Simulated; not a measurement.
**Rock-salt MgSe: elastic constant C11 by level of theory**

No measured value is used here.

| level (code) | value (GPa) | cell (Å³/atom) |
|---|---|---|
| LDA | 136 | 19.59 |
| PBE | (withheld) | 20.89 |
| r²SCAN | 125 | 20.48 |
| HSE06 | 125 | 20.40 |
| LC-ωPBE | (withheld) | 19.95 |
| r²SCAN0 | 130 | 20.26 |
| Hartree–Fock | 104 | 21.63 |

What belongs in the gaps?


- PBE, value (GPa): 114
- LC-ωPBE, value (GPa): 138

Each level is taken at its own relaxed cell. Cutoffs and k meshes differ between the levels. The program's density-functional and Hartree–Fock values are scalar-relativistic unless marked +SOC, with PAW data made under PBE.
